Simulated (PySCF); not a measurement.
# UCISD/STO-3G run of BHSCl (SMILES S[B]Cl)

Aim: the vertical ionisation energy of BHSCl at UCISD/STO-3G, from 2 runs. Input form: a Python script.

Program for the calculation: PySCF 2.14.0.

4 further runs of the same task are left out: 4 set aside as unsound or not needed.

## Step 1: The molecule

BHSCl has 4 atoms, charge 0, and is taken as a doublet. SMILES: `S[B]Cl`. Geometry: relaxed at PBE0-D4/def2-TZVP.

Bond lengths: S1–B2 1.766 Å, B2–Cl3 1.722 Å, S1–H4 1.344 Å. Angles: S1–B2–Cl3 124.8°, B2–S1–H4 96.3°.

## Step 2: A single-point energy at UCISD/STO-3G

calc.py

```python
# S[B]Cl
from pyscf import gto, ci

system = gto.Mole()
system.atom = '''
S      0.566400    -0.789100     0.531400
B     -0.299600     0.475700    -0.345800
Cl    -2.014100     0.616000    -0.427300
H      1.802900    -0.362900     0.221400
'''
system.basis = 'sto-3g'
system.max_memory = 1860
system.charge = 0
system.spin = 1
system.verbose = 3
system.build()

mf = system.UHF()
mf.conv_tol = 1e-10
mf.kernel()
if not mf.converged:
    mf = mf.newton().run(mf.mo_coeff, mf.mo_occ)

cisd = ci.CISD(mf, frozen=11)
cisd.kernel()
energy = cisd.e_tot
print('Final energy', energy)
```

Run with:

```bash
$ OMP_NUM_THREADS=1 python calc.py
```

The log of the run:

```text
converged SCF energy = -872.703935470005  <S^2> = 0.7573793  2S+1 = 2.0073657
E(UCISD) = -872.7816957697845  E_corr = -0.07776029977942067
Final energy -872.7816957697845
```

Run time: 0.86 s. Hardware: 1 thread of Arm Neoverse V1, shared host; peak memory 0.12 GiB.

## Step 3: The singlet cation, same level

input.py

```python
from pyscf import gto, ci

mol = gto.Mole()
mol.atom = 'S 0.566400 -0.789100 0.531400; B -0.299600 0.475700 -0.345800; Cl -2.014100 0.616000 -0.427300; H 1.802900 -0.362900 0.221400'
mol.charge = 1
mol.verbose = 4
mol.max_memory = 1860
mol.basis = 'sto-3g'
mol.build()

myscf = mol.RHF()
myscf.conv_tol = 1e-10
myscf.kernel()
if not myscf.converged:
    myscf = myscf.newton().run(myscf.mo_coeff, myscf.mo_occ)

cisd = ci.CISD(myscf, frozen=11)
cisd.kernel()
e_final = cisd.e_tot
print('E = %.10f Eh' % e_final)
```

Run with:

```bash
$ OMP_NUM_THREADS=1 python input.py
```

The log of the run:

```text
PySCF version 2.14.0

[INPUT] num. atoms = 4
[INPUT] num. electrons = 38
[INPUT] charge = 1
[INPUT] spin (= nelec alpha-beta = 2S) = 0
[INPUT] symmetry False subgroup None
[INPUT] Mole.unit = angstrom
[INPUT] Symbol           X                Y                Z      unit          X                Y                Z       unit  Magmom
[INPUT]  1 S      0.566400000000  -0.789100000000   0.531400000000 AA    1.070340876954  -1.491182884894   1.004200462594 Bohr   0.0
[INPUT]  2 B     -0.299600000000   0.475700000000  -0.345800000000 AA   -0.566161946920   0.898942717456  -0.653467293875 Bohr   0.0
[INPUT]  3 Cl    -2.014100000000   0.616000000000  -0.427300000000 AA   -3.806097387486   1.164071292732  -0.807479973027 Bohr   0.0
[INPUT]  4 H      1.802900000000  -0.362900000000   0.221400000000 AA    3.406987229978  -0.685781610605   0.418385363979 Bohr   0.0

nuclear repulsion = 106.345080246711
number of shells = 14
number of NR pGTOs = 72
number of NR cGTOs = 24
basis = sto-3g
ecp = {}

******** <class 'pyscf.scf.hf.RHF'> ********
method = RHF
initial guess = minao
damping factor = 0
level_shift factor = 0
DIIS = <class 'pyscf.scf.diis.CDIIS'>
diis_start_cycle = 1
diis_space = 8
diis_damp = 0
SCF conv_tol = 1e-10
SCF conv_tol_grad = None
SCF max_cycles = 50
direct_scf = True
direct_scf_tol = 1e-13
Set gradient conv threshold to 1e-05
Initial guess from minao.
init E= -872.464821886528
  HOMO = -0.300142575652374  LUMO = -0.0241952868661374  gap/eV = 7.50891
cycle= 1 E= -872.332402886769  delta_E= 0.132  |g|= 0.515  |ddm|= 2.56
  HOMO = -0.584427501922543  LUMO = -0.305133027582436  gap/eV = 7.59999
cycle= 2 E= -872.409863621977  delta_E= -0.0775  |g|= 0.357  |ddm|= 1.44
  HOMO = -0.606946583404664  LUMO = -0.197029920983673  gap/eV = 11.15440
cycle= 3 E= -872.459389628648  delta_E= -0.0495  |g|= 0.0346  |ddm|= 0.571
  HOMO = -0.598612818961871  LUMO = -0.189627055076893  gap/eV = 11.12907
cycle= 4 E= -872.460214963899  delta_E= -0.000825  |g|= 0.0067  |ddm|= 0.0892
  HOMO = -0.600656550822086  LUMO = -0.191433541677674  gap/eV = 11.13553
cycle= 5 E= -872.460263410407  delta_E= -4.84e-05  |g|= 0.00236  |ddm|= 0.0224
  HOMO = -0.600087940332051  LUMO = -0.191661989409971  gap/eV = 11.11384
cycle= 6 E= -872.460272640689  delta_E= -9.23e-06  |g|= 0.000788  |ddm|= 0.0113
  HOMO = -0.600148976371691  LUMO = -0.191486219266973  gap/eV = 11.12028
cycle= 7 E= -872.460273767469  delta_E= -1.13e-06  |g|= 0.000277  |ddm|= 0.00403
  HOMO = -0.600102715648887  LUMO = -0.191498488926834  gap/eV = 11.11869
cycle= 8 E= -872.460273901521  delta_E= -1.34e-07  |g|= 5.65e-05  |ddm|= 0.00168
  HOMO = -0.600099305424524  LUMO = -0.191477825144878  gap/eV = 11.11916
cycle= 9 E= -872.460273905508  delta_E= -3.99e-09  |g|= 1.08e-05  |ddm|= 0.000258
  HOMO = -0.60009867382517  LUMO = -0.191477133891453  gap/eV = 11.11916
cycle= 10 E= -872.460273905663  delta_E= -1.56e-10  |g|= 2.19e-06  |ddm|= 5.14e-05
  HOMO = -0.600098670442395  LUMO = -0.191477553622755  gap/eV = 11.11915
cycle= 11 E= -872.46027390567  delta_E= -6.82e-12  |g|= 6.58e-07  |ddm|= 1.02e-05
  HOMO = -0.600098641881319  LUMO = -0.191477388780774  gap/eV = 11.11915
Extra cycle  E= -872.46027390567  delta_E= 4.55e-13  |g|= 3.25e-07  |ddm|= 1.8e-06
converged SCF energy = -872.46027390567

******** <class 'pyscf.ci.cisd.RCISD'> ********
CISD nocc = 8, nmo = 13
frozen orbitals 11
max_cycle = 50
direct = 0
conv_tol = 1e-09
max_cycle = 50
max_space = 12
lindep = 0
nroots = 1
Init t2, MP2 energy = -0.10136163251601
RCISD converged
E(RCISD) = -872.574960844421  E_corr = -0.1146869387511027
E = -872.5749608444 Eh
```

Run time: 0.8 s. Hardware: 1 thread of Arm Neoverse V1, shared host; peak memory 0.12 GiB.

## Step 4: Summary of results

At UCISD/STO-3G, 11 core orbitals frozen:

```
                                                                 quantity          value
                                              doublet BHSCl: total energy  -872.78170 Eh
                      doublet BHSCl: dipole moment (Hartree–Fock density)         2.48 D
doublet BHSCl: HOMO energy (Hartree–Fock orbitals) (highest over α and β)       -7.43 eV
 doublet BHSCl: LUMO energy (Hartree–Fock orbitals) (lowest over α and β)        6.18 eV
              doublet BHSCl: correlation energy (11 core orbitals frozen)      -77.8 mEh
                         doublet BHSCl: ⟨S²⟩ of the reference determinant          0.757
                                             singlet cation: total energy  -872.57496 Eh
                      singlet cation: HOMO energy (Hartree–Fock orbitals)      -16.33 eV
                      singlet cation: LUMO energy (Hartree–Fock orbitals)       -5.21 eV
                    singlet cation: HOMO–LUMO gap (Hartree–Fock orbitals)       11.12 eV
             singlet cation: correlation energy (11 core orbitals frozen)     -114.7 mEh
                       vertical ionisation energy (to the singlet cation)       5.626 eV
```

**Reading.** The vertical ionisation energy comes to 5.63 eV (130 kcal/mol). Only the singlet of the ionised species was computed; a triplet could lie lower. In a minimal basis such a difference can be off by several eV, whatever the method. Mulliken charges (singlet cation) of the mean-field density run from +0.07 on Cl3 to +0.46 on B2.
